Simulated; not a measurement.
System: fluoro(trihydroxy)silane, sum formula H3SiO3F (charge 0, singlet). SMILES: O[Si](O)(O)F
Geometry from a B3LYP-D3(BJ)/def2-TZVP optimisation:
```
Si
F 1 1.6004
O 1 1.6232 2 109.05
H 3 0.9601 1 119.16 2 59.48
O 1 1.6232 2 109.05 3 120.00
H 5 0.9601 1 119.16 2 59.48
O 1 1.6232 2 109.05 5 120.00
H 7 0.9601 1 119.16 2 59.48
```
Charge 0, spin multiplicity 1.


Property: enthalpy of formation at 298 K (from the atomisation energy, B3LYP-D3(BJ)/def2-TZVP harmonic zero-point and thermal terms from the program, and the atoms' enthalpies of formation in the G2/97 table, which holds older values for B and Si; no spin-orbit terms, and no core term in the frozen-core levels), in eV. Cores are frozen in the correlated levels unless marked. Open shells are spin-unrestricted. No spin-orbit coupling. No relativistic terms. The coupled-cluster limit lacks core correlation, which all-electron functionals hold. CBS marks a two-point X^-3 extrapolation of the correlation energy; Hartree-Fock from the larger set (for Q and 5 zeta extrapolated as (X+1)exp(-9√X)).

```json
[
 {"level": "HF/6-31G*", "program": "unnamed code", "enthalpy of formation at 298 K (eV)": "-2.56", "minus last row": "12.26"},
 {"level": "HF/cc-pV(D+d)Z", "program": "unnamed code", "enthalpy of formation at 298 K (eV)": "-2.32", "minus last row": "12.50"},
 {"level": "PBE-D3(BJ)/def2-TZVPD", "program": "unnamed code + dftd3", "enthalpy of formation at 298 K (eV)": "-14.70", "minus last row": "0.12"},
 {"level": "B3LYP-D3(BJ)/def2-TZVPD", "program": "unnamed code + dftd3", "enthalpy of formation at 298 K (eV)": "-13.99", "minus last row": "0.83"},
 {"level": "CCSD/STO-3G", "program": "unnamed code", "enthalpy of formation at 298 K (eV)": "-3.02", "minus last row": "11.80"},
 {"level": "CCSD/cc-pV(Q+d)Z", "program": "unnamed code", "enthalpy of formation at 298 K (eV)": "-13.71", "minus last row": "1.11"},
 {"level": "CCSD(T)/CBS(cc-pV(Q+d)Z,cc-pV(5+d)Z)", "program": "unnamed code", "enthalpy of formation at 298 K (eV)": "-14.82", "minus last row": "0.00"}
]
```
